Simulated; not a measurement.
# CH8Si2: molecular dynamics

Purpose: to follow the molecule's vibrations and see whether its bonds hold. The start is relaxed first. Runs: 150 steps of 0.5 fs under a Nosé-Hoover thermostat at 500 K; 150 steps of 1 fs at constant energy, with velocities drawn for 1000 K. SMILES of the start: C[SiH2][SiH3].

Program: an electronic-structure code. Level of theory: RKS r2SCANh/6-31G*. These are calculated values, not measurements.

## (1) The system as given

Bond lengths: Si1–C2 1.870 Å, C2–H3 1.110 Å, C2–H4 1.110 Å, C2–H5 1.110 Å, Si1–H6 1.460 Å, Si1–Si7 2.218 Å, Si7–H8 1.460 Å, Si7–H9 1.460 Å, Si7–H10 1.460 Å, Si1–H11 1.459 Å. Angles (14 of 18 angles, heavy atoms first): C2–Si1–Si7 109.5°, Si1–C2–H3 109.5°, Si1–C2–H4 109.5°, Si1–C2–H5 109.5°, C2–Si1–H6 109.5°, C2–Si1–H11 109.5°, H6–Si1–Si7 109.5°, Si7–Si1–H11 109.5°, Si1–Si7–H8 109.5°, Si1–Si7–H9 109.5°, Si1–Si7–H10 109.5°, H3–C2–H4 109.4°, H3–C2–H5 109.4°, H4–C2–H5 109.4°.

Coordinates:

```xyz
11

Si    0.0000    0.0000    0.0000
C     0.0000    0.0000    1.8700
H    -0.9996   -0.3092    2.2405
H     0.7676   -0.7111    2.2405
H     0.2320    1.0203    2.2405
H     1.3768    0.0000   -0.4862
Si   -1.0456    1.8115   -0.7393
H    -2.4302    1.4780   -1.0607
H    -1.0215    2.8436    0.2931
H    -0.3743    2.3069   -1.9374
H    -0.6877   -1.1914   -0.4862
```

## (2) Preparing the start

input.yaml reads:

```yaml
crystal:
  periodic: [false, false, false]
  atoms:
    - { symbol: Si, position_ang: [0.0, 0.0, 0.0] }
    - { symbol: C, position_ang: [0.0, 0.0, 1.87] }
    - { symbol: H, position_ang: [-0.9996, -0.3092, 2.2405] }
    - { symbol: H, position_ang: [0.7676, -0.7111, 2.2405] }
    - { symbol: H, position_ang: [0.232, 1.0203, 2.2405] }
    - { symbol: H, position_ang: [1.3768, 0.0, -0.4862] }
    - { symbol: Si, position_ang: [-1.0456, 1.8115, -0.7393] }
    - { symbol: H, position_ang: [-2.4302, 1.478, -1.0607] }
    - { symbol: H, position_ang: [-1.0215, 2.8436, 0.2931] }
    - { symbol: H, position_ang: [-0.3743, 2.3069, -1.9374] }
    - { symbol: H, position_ang: [-0.6877, -1.1914, -0.4862] }
basis:
  gaussian: { orbitals: "6-31G*" }
hamiltonian:
  xc: r2scanh
relax:
  f_tol: 0.02
  max_steps: 40
```

Command:

```sh
$ dft run input.yaml --threads 1 --pin off --max-ram 2048MiB --backend cpu --events-out ev --progress --plain --runs-dir out
```

Log, shortened:

```text
Warning: RAYON_NUM_THREADS=1 ignored (pool sized by the plan → 1); use --threads N
[...]
Functional definition: r2SCANh
[...]
784 factors; integrals over basis functions are off by at most 6.4e-4 eV
[...]
mean field -16919.02987570 eV, -621.7628798016 hartree, gradient 6.5e-6 eV, S^2 0.000000; 0 other end points of the search recorded, 0 dependent functions left out
[...]
reference -16919.02988545 eV, -621.7628801600 hartree; 21, 21 occupied and 48, 48 virtual orbitals, 784 factors
relax step   1: F+E_penalty+E_count = -16919.02987570 eV  Δ(F+E_penalty+E_count) = +0.000e0 eV  max|allowed force component| = 7.349e-1 eV/Å  Δτ_max = 0.0000 Å  (23 SCF iters, accepted)
[...]
relax step   4: F+E_penalty+E_count = -16919.24703055 eV  Δ(F+E_penalty+E_count) = -3.808e-3 eV  max|allowed force component| = 4.733e-2 eV/Å  Δτ_max = 0.0439 Å  (25 SCF iters, accepted)
[...]
relax step   7: F+E_penalty+E_count = -16919.26665294 eV  Δ(F+E_penalty+E_count) = -5.701e-3 eV  max|allowed force component| = 9.178e-2 eV/Å  Δτ_max = 0.0233 Å  (21 SCF iters, accepted)
[...]
relax step  10: F+E_penalty+E_count = -16919.27231583 eV  Δ(F+E_penalty+E_count) = -1.697e-3 eV  max|allowed force component| = 7.816e-2 eV/Å  Δτ_max = 0.0933 Å  (24 SCF iters, accepted)
[...]
relax step  12: F+E_penalty+E_count = -16919.27353342 eV  Δ(F+E_penalty+E_count) = -1.218e-3 eV  max|allowed force component| = 1.861e-2 eV/Å  Δτ_max = 0.0467 Å  (24 SCF iters, accepted)
[...]
relax step  13: F+E_penalty+E_count = -16919.27377978 eV  Δ(F+E_penalty+E_count) = -2.464e-4 eV  max|allowed force component| = 1.989e-2 eV/Å  Δτ_max = 0.0391 Å  (24 SCF iters, accepted)
784 factors; integrals over basis functions are off by at most 7.5e-4 eV
mean field -16919.27377978 eV, -621.7718431114 hartree, gradient 8.0e-6 eV, S^2 0.000000; 1 other end points of the search recorded, 0 dependent functions left out
[...]
reference -16919.27378953 eV, -621.7718434697 hartree; 21, 21 occupied and 48, 48 virtual orbitals, 784 factors
Total energy: -16919.27378953 eV, -621.7718434697 hartree
Atom 0 at     0.146228     0.063607     0.046776 Å, force    -0.002803     0.008240     0.002291 eV/Å
Atom 1 at    -0.079067    -0.120628     1.911058 Å, force    -0.013827     0.012468     0.009044 eV/Å
Atom 2 at    -1.130676    -0.288604     2.164800 Å, force     0.018730     0.000231    -0.006902 eV/Å
Atom 3 at     0.499513    -0.968628     2.290176 Å, force    -0.000625     0.001962     0.001157 eV/Å
Atom 4 at     0.254269     0.779108     2.438206 Å, force    -0.002729    -0.017320    -0.013508 eV/Å
Atom 5 at     1.587635     0.268629    -0.277277 Å, force     0.000670    -0.004227     0.002832 eV/Å
Atom 6 at    -1.081627     1.865708    -0.798272 Å, force    -0.009799     0.003770    -0.001651 eV/Å
Atom 7 at    -2.539449     1.672501    -0.550827 Å, force     0.018548     0.008408    -0.004683 eV/Å
Atom 8 at    -0.673686     3.138146    -0.136622 Å, force    -0.007007    -0.011962    -0.010118 eV/Å
Atom 9 at    -0.878974     2.022527    -2.266122 Å, force    -0.004057    -0.001612     0.019888 eV/Å
Atom 10 at    -0.286665    -1.183765    -0.647097 Å, force     0.002898     0.000044     0.001651 eV/Å
Dipole moment:     0.012406    -0.064594     0.190310 e Å
```

Wall time 68 s (1 thread of Arm Neoverse V1, shared host); peak memory 0.15 GiB.

The steps of the relaxation:

```
step  energy from step 1 (eV)  largest force component (eV/Å)
   1                   0.0000                          0.7349
   2                  -0.1971                          0.3294
   3                  -0.2133                          0.1547
   4                  -0.2172                          0.0473
   5                  -0.2279                          0.0200
   6                  -0.2311                          0.2848
   7                  -0.2368                          0.0918
   8                  -0.2407                          0.0107
  9x                  -0.2397                          0.2255
  10                  -0.2424                          0.0782
 11x                  -0.2418                          0.0817
  12                  -0.2437                          0.0186
  13                  -0.2439                          0.0199
```

Step 1 is the start. 2 steps were tried and not accepted (marked x).

After: Bond lengths: Si1–C2 1.887 Å, C2–H3 1.095 Å, C2–H4 1.094 Å, C2–H5 1.095 Å, Si1–H6 1.492 Å, Si1–Si7 2.339 Å, Si7–H8 1.491 Å, Si7–H9 1.491 Å, Si7–H10 1.490 Å, Si1–H11 1.492 Å. Angles (14 of 18 angles, heavy atoms first): C2–Si1–Si7 111.7°, Si1–C2–H3 111.0°, Si1–C2–H4 110.8°, Si1–C2–H5 111.0°, C2–Si1–H6 110.1°, C2–Si1–H11 110.1°, H6–Si1–Si7 108.8°, Si7–Si1–H11 108.9°, Si1–Si7–H8 110.7°, Si1–Si7–H9 110.7°, Si1–Si7–H10 111.4°, H3–C2–H4 108.0°, H3–C2–H5 107.9°, H4–C2–H5 108.0°.

## (3) Run 1

150 steps of 0.5 fs under a Nosé-Hoover thermostat at 500 K, from the relaxed start.

input.yaml reads:

```yaml
crystal:
  periodic: [false, false, false]
  atoms:
    - { symbol: Si, position_ang: [0.146228, 0.063607, 0.046776] }
    - { symbol: C, position_ang: [-0.079067, -0.120628, 1.911058] }
    - { symbol: H, position_ang: [-1.130676, -0.288604, 2.1648] }
    - { symbol: H, position_ang: [0.499513, -0.968628, 2.290176] }
    - { symbol: H, position_ang: [0.254269, 0.779108, 2.438206] }
    - { symbol: H, position_ang: [1.587635, 0.268629, -0.277277] }
    - { symbol: Si, position_ang: [-1.081627, 1.865708, -0.798272] }
    - { symbol: H, position_ang: [-2.539449, 1.672501, -0.550827] }
    - { symbol: H, position_ang: [-0.673686, 3.138146, -0.136622] }
    - { symbol: H, position_ang: [-0.878974, 2.022527, -2.266122] }
    - { symbol: H, position_ang: [-0.286665, -1.183765, -0.647097] }
basis:
  gaussian: { orbitals: "6-31G*" }
hamiltonian:
  xc: r2scanh
md:
  timestep: 0.5
  n_steps: 150
  ensemble: nvt_nose_hoover
  temperature: 500.0
  initial_velocities: maxwell_boltzmann
  seed: 805468
  nose_hoover: { tau: 100.0, chain_length: 5 }
```

Command:

```sh
$ dft run input.yaml --threads 1 --pin off --max-ram 2048MiB --backend cpu --events-out ev --progress --plain --runs-dir out
```

Log, shortened:

```text
Warning: RAYON_NUM_THREADS=1 ignored (pool sized by the plan → 1); use --threads N
[...]
[... 1 set-up line as earlier in the session ...]
[...]
782 factors; integrals over basis functions are off by at most 7.5e-4 eV
[...]
mean field -16919.27378970 eV, -621.7718434759 hartree, gradient 7.8e-5 eV, S^2 0.000000; 0 other end points of the search recorded, 0 dependent functions left out
[...]
reference -16919.27379953 eV, -621.7718438372 hartree; 21, 21 occupied and 48, 48 virtual orbitals, 782 factors
md step     0: t =     0.00 fs  T =   500.0 K  F+E_penalty+E_count = -16919.27378970 eV  E_kin = 0.581670 eV  conserved = -16918.69211971 eV  (22 SCF iters)
[...]
md step    18: t =     9.00 fs  T =   156.6 K  F+E_penalty+E_count = -16918.87198136 eV  E_kin = 0.182198 eV  conserved = -16918.69035990 eV  (21 SCF iters)
[...]
md step    36: t =    18.00 fs  T =   300.2 K  F+E_penalty+E_count = -16919.03559593 eV  E_kin = 0.349268 eV  conserved = -16918.69024981 eV  (26 SCF iters)
[...]
md step    54: t =    27.00 fs  T =   163.8 K  F+E_penalty+E_count = -16918.87158360 eV  E_kin = 0.190570 eV  conserved = -16918.69081378 eV  (26 SCF iters)
[...]
md step    72: t =    36.00 fs  T =   341.2 K  F+E_penalty+E_count = -16919.07057012 eV  E_kin = 0.396886 eV  conserved = -16918.69082802 eV  (26 SCF iters)
md step    73: t =    36.50 fs  T =   366.8 K  F+E_penalty+E_count = -16919.09996749 eV  E_kin = 0.426730 eV  conserved = -16918.69112587 eV  (26 SCF iters)
md step    74: t =    37.00 fs  T =   386.6 K  F+E_penalty+E_count = -16919.12244669 eV  E_kin = 0.449750 eV  conserved = -16918.69138367 eV  (26 SCF iters)
```

## (4) The output, continued: dynamics from the start

The log, continued, shortened:

```text
md step    75: t =    37.50 fs  T =   397.1 K  F+E_penalty+E_count = -16919.13402584 eV  E_kin = 0.462001 eV  conserved = -16918.69154859 eV  (25 SCF iters)
[...]
md step    94: t =    47.00 fs  T =   144.6 K  F+E_penalty+E_count = -16918.82685579 eV  E_kin = 0.168211 eV  conserved = -16918.69059675 eV  (23 SCF iters)
[...]
md step   113: t =    56.50 fs  T =   325.2 K  F+E_penalty+E_count = -16919.02398759 eV  E_kin = 0.378279 eV  conserved = -16918.69037894 eV  (23 SCF iters)
[...]
md step   132: t =    66.00 fs  T =   185.5 K  F+E_penalty+E_count = -16918.84206603 eV  E_kin = 0.215776 eV  conserved = -16918.68999764 eV  (21 SCF iters)
[...]
md step   149: t =    74.50 fs  T =   367.7 K  F+E_penalty+E_count = -16919.03847349 eV  E_kin = 0.427803 eV  conserved = -16918.69160539 eV  (26 SCF iters)
[...]
Atom 1 at     0.019965    -0.103552     1.926971 Å, force    -0.997061     1.336086    -0.407519 eV/Å
Atom 2 at    -0.865705    -0.609618     2.285294 Å, force    -0.604789    -0.010778    -0.029090 eV/Å
Atom 3 at     0.820397    -0.634843     2.363971 Å, force     1.345450    -0.439656     0.450192 eV/Å
Atom 4 at    -0.014784     0.948135     2.287980 Å, force     0.180570    -0.675103     0.213637 eV/Å
Atom 5 at     1.520974     0.072684    -0.357209 Å, force     0.066680     0.122086    -0.119978 eV/Å
Atom 6 at    -1.079056     1.900617    -0.800680 Å, force     0.438519    -0.988502    -0.418230 eV/Å
Atom 7 at    -2.384633     1.457058    -1.360496 Å, force    -0.137860     0.121353     0.219979 eV/Å
Atom 8 at    -1.235506     2.980203     0.198757 Å, force     0.019303     0.251818    -0.103893 eV/Å
Atom 9 at    -0.265859     2.206426    -2.018625 Å, force    -0.087001     0.492835     0.178323 eV/Å
Atom 10 at    -0.506298    -1.178343    -0.601937 Å, force     0.096398     0.028920     0.002764 eV/Å
Dipole moment:    -0.014788     0.035309     0.205543 e Å
```

Wall time 12 min (1 thread of Arm Neoverse V1, shared host); peak memory 0.15 GiB.

## (5) Frames and traces

One step in 11; energies are changes from step 0:

```
time (fs)  T (K)  potential energy change (meV/atom)  conserved energy change (meV/atom)
      0.0    500                                 0.0                                0.00
      5.5    265                                25.0                                0.08
     11.0    184                                33.6                                0.11
     16.5    330                                18.3                                0.06
     22.0    354                                16.2                                0.06
     27.5    153                                37.7                                0.13
     33.0    254                                27.5                                0.14
     38.5    385                                14.2                                0.07
     44.0    245                                29.8                                0.13
     49.5    104                                45.2                                0.18
     55.0    306                                24.5                                0.16
     60.5    294                                26.8                                0.16
     66.0    185                                39.2                                0.19
     71.5    194                                39.3                                0.24
     75.0    368                                21.6                                0.08
```

time (fs), T (K) and a bar:
```
      0.0        500 ##############################
      3.5        302 ###############
      6.5        225 #########
     10.0        176 #####
     13.0        196 #######
     16.5        330 #################
     19.5        316 ################
     23.0        302 ###############
     26.0        183 ######
     29.5        151 ###
     32.5        256 ###########
     36.0        341 ##################
     39.0        365 ####################
     42.5        304 ###############
     45.5        178 #####
     49.0        110 
     52.0        223 #########
     55.5        307 ###############
     58.5        367 ####################
     62.0        246 ##########
     65.0        191 ######
     68.5        239 ##########
     71.5        194 #######
     75.0        368 ####################
```

## (6) Positions and forces

Positions (Å) and forces (eV/Å):

```xyz
11
time_fs=9.5 T=166 dE=0.3902
Si    0.149    0.028    0.044   -0.527    1.020   -0.077
C    -0.084   -0.103    1.926    1.039   -1.668   -0.542
H    -1.051   -0.410    2.303   -0.524   -0.043   -0.363
H     0.623   -0.894    2.272   -0.266    0.532    0.038
H     0.167    0.811    2.401    0.418    1.037    0.544
H     1.533    0.458   -0.430   -0.361   -0.545    0.473
Si   -1.074    1.878   -0.785   -0.892    0.241   -0.244
H    -2.561    1.827   -0.893   -0.159   -0.441    0.531
H    -0.903    3.248   -0.217    0.418   -0.183    0.274
H    -0.894    2.061   -2.223    0.662   -0.007   -0.643
H    -0.320   -1.203   -0.657    0.191    0.059    0.011
11
time_fs=19.0 T=301 dE=0.2385
Si    0.129    0.019    0.043   -0.554    0.708    0.447
C    -0.046   -0.108    1.935    1.051   -1.766   -0.974
H    -1.044   -0.466    2.145   -0.251   -0.225    0.456
H     0.753   -0.745    2.398   -0.873    0.112   -0.423
H     0.104    0.840    2.354   -0.030    1.734    0.693
H     1.506    0.331   -0.330    0.600    0.045   -0.112
Si   -1.089    1.896   -0.792    0.243   -0.281   -1.220
H    -2.589    1.687   -0.886    0.488    0.075    0.049
H    -0.841    3.207   -0.103    0.014   -0.296    0.043
H    -0.522    2.057   -2.246   -0.565   -0.032    1.029
H    -0.245   -1.222   -0.678   -0.123   -0.074    0.011
11
time_fs=28.0 T=144 dE=0.4264
Si    0.104    0.031    0.050    1.002   -0.137   -0.155
C     0.004   -0.107    1.918   -0.852   -1.766    0.296
H    -0.974   -0.543    2.170   -0.077   -0.030   -0.064
H     0.721   -0.766    2.476   -0.184    0.880   -0.704
H    -0.074    0.880    2.305    0.487    0.990    0.710
H     1.594    0.163   -0.227   -0.451    0.244   -0.198
Si   -1.096    1.903   -0.814    1.142   -1.116    1.472
H    -2.511    1.555   -0.829   -0.581    0.207   -0.310
H    -0.746    3.022    0.088   -0.269    0.247    0.053
H    -0.363    2.085   -2.034   -0.019    0.361   -1.229
H    -0.235   -1.244   -0.665   -0.195    0.118    0.128
11
time_fs=37.5 T=397 dE=0.1398
Si    0.097    0.043    0.054    0.325   -0.231   -0.394
C    -0.019   -0.114    1.918    0.685    0.223    0.838
H    -0.936   -0.641    2.227    0.387    0.097    0.081
H     0.904   -0.601    2.333   -0.911   -0.097   -0.428
H     0.011    0.876    2.407   -0.332   -0.160   -0.211
H     1.559    0.169   -0.295   -0.291    0.081   -0.044
Si   -1.073    1.884   -0.816    0.099   -0.105    0.072
H    -2.551    1.629   -0.971    0.350    0.097    0.042
H    -0.859    2.928    0.246   -0.135    0.075   -0.386
H    -0.496    2.297   -2.152   -0.216    0.000    0.440
H    -0.379   -1.223   -0.580    0.039    0.020   -0.009
11
time_fs=47.0 T=145 dE=0.4469
Si    0.094    0.048    0.050   -1.229   -0.136    0.212
C    -0.032   -0.099    1.940    0.411    0.505    0.163
H    -0.834   -0.749    2.338    0.118    0.427   -0.442
H     0.909   -0.646    2.107   -0.053    0.266    0.650
H    -0.033    0.894    2.480    0.158   -1.144   -0.509
H     1.454    0.245   -0.422    0.769   -0.149    0.004
Si   -1.044    1.858   -0.812   -1.206    1.484   -0.899
H    -2.514    1.726   -1.101    0.105   -0.492    0.315
H    -1.064    2.956    0.202    0.233   -0.019    0.086
H    -0.727    2.581   -2.132    0.509   -0.601    0.627
H    -0.497   -1.192   -0.509    0.187   -0.142   -0.206
11
time_fs=56.0 T=313 dE=0.2625
Si    0.073    0.050    0.045    1.001   -0.186   -0.133
C    -0.002   -0.097    1.937   -0.780    1.199    0.780
H    -0.845   -0.736    2.253    0.100    0.350   -0.160
H     0.879   -0.602    2.275    0.807   -0.461    0.212
H    -0.044    0.875    2.547   -0.074   -1.195   -1.113
H     1.525    0.182   -0.440   -0.619   -0.152    0.348
Si   -1.046    1.866   -0.817   -0.823    0.316    1.000
H    -2.462    1.499   -1.034   -0.219   -0.055   -0.206
H    -1.112    2.962    0.191    0.068   -0.060    0.216
H    -0.536    2.565   -1.966    0.473    0.112   -0.998
H    -0.465   -1.213   -0.556    0.067    0.130    0.053
11
time_fs=65.5 T=184 dE=0.4325
Si    0.069    0.045    0.044    0.869   -0.325    0.435
C     0.040   -0.111    1.939   -2.179    2.374   -0.531
H    -0.903   -0.622    2.132   -0.015   -0.296    0.498
H     0.849   -0.581    2.418    1.148   -0.825    0.452
H    -0.103    0.928    2.391    0.343   -1.216   -0.473
H     1.498    0.041   -0.323    0.350    0.252   -0.297
Si   -1.068    1.892   -0.814    0.612   -0.555   -0.071
H    -2.414    1.262   -1.088    0.224    0.699   -0.253
H    -1.115    2.916    0.278   -0.169    0.055   -0.335
H    -0.205    2.355   -2.007   -0.925   -0.094    0.556
H    -0.415   -1.204   -0.602   -0.256   -0.069    0.020
11
time_fs=75.0 T=368 dE=0.2375
Si    0.093    0.029    0.050   -0.320   -0.239    0.014
C     0.020   -0.104    1.927   -0.997    1.336   -0.407
H    -0.866   -0.610    2.285   -0.605   -0.011   -0.029
H     0.820   -0.635    2.364    1.345   -0.440    0.450
H    -0.015    0.948    2.288    0.181   -0.675    0.214
H     1.521    0.073   -0.357    0.067    0.122   -0.120
Si   -1.079    1.901   -0.801    0.439   -0.989   -0.418
H    -2.385    1.457   -1.361   -0.138    0.121    0.220
H    -1.236    2.980    0.199    0.019    0.252   -0.104
H    -0.266    2.206   -2.019   -0.087    0.493    0.178
H    -0.506   -1.178   -0.602    0.096    0.029    0.003
```

Reading of run 1. Against a set 500 K the second half averages 256 K with a spread of 78 K; 30 meV/atom has gone into potential energy, and a thermostat that acts over some 100 fs has not made it up in 75 fs. The conserved energy strays from its start by at most 0.24 meV/atom, 0.9 % of the mean kinetic energy, so a step of 0.5 fs is short enough over this time. No bond forms or breaks.

## (7) Run 2

150 steps of 1 fs at constant energy, with velocities drawn for 1000 K, from the relaxed start.

Edit input.yaml of step 3 so:

```diff
@@ -19,8 +19,7 @@
 md:
-  timestep: 0.5
+  timestep: 1.0
   n_steps: 150
-  ensemble: nvt_nose_hoover
-  temperature: 500.0
+  ensemble: nve
+  temperature: 1000.0
   initial_velocities: maxwell_boltzmann
-  seed: 805468
-  nose_hoover: { tau: 100.0, chain_length: 5 }
+  seed: 365064
```

Command:

```sh
$ dft run input.yaml --threads 1 --pin off --max-ram 2048MiB --backend cpu --events-out ev --progress --plain --runs-dir out
```

Log, shortened:

```text
Warning: RAYON_NUM_THREADS=1 ignored (pool sized by the plan → 1); use --threads N
[...]
[... 1 set-up line as earlier in the session ...]
[...]
782 factors; integrals over basis functions are off by at most 7.5e-4 eV
[...]
mean field -16919.27378970 eV, -621.7718434759 hartree, gradient 7.8e-5 eV, S^2 0.000000; 0 other end points of the search recorded, 0 dependent functions left out
[...]
reference -16919.27379953 eV, -621.7718438372 hartree; 21, 21 occupied and 48, 48 virtual orbitals, 782 factors
md step     0: t =     0.00 fs  T =  1000.0 K  F+E_penalty+E_count = -16919.27378970 eV  E_kin = 1.163340 eV  conserved = -16918.11044971 eV  (22 SCF iters)
[...]
md step    19: t =    19.00 fs  T =   393.0 K  F+E_penalty+E_count = -16918.53645027 eV  E_kin = 0.457174 eV  conserved = -16918.07927637 eV  (24 SCF iters)
[...]
md step    38: t =    38.00 fs  T =   616.2 K  F+E_penalty+E_count = -16918.81523752 eV  E_kin = 0.716849 eV  conserved = -16918.09838875 eV  (26 SCF iters)
[...]
md step    57: t =    57.00 fs  T =   270.2 K  F+E_penalty+E_count = -16918.40466426 eV  E_kin = 0.314382 eV  conserved = -16918.09028196 eV  (26 SCF iters)
[...]
md step    74: t =    74.00 fs  T =   508.9 K  F+E_penalty+E_count = -16918.68685708 eV  E_kin = 0.592008 eV  conserved = -16918.09484905 eV  (25 SCF iters)
md step    75: t =    75.00 fs  T =   552.2 K  F+E_penalty+E_count = -16918.73160521 eV  E_kin = 0.642454 eV  conserved = -16918.08915138 eV  (23 SCF iters)
```

(Continued in part 2 of 2.)
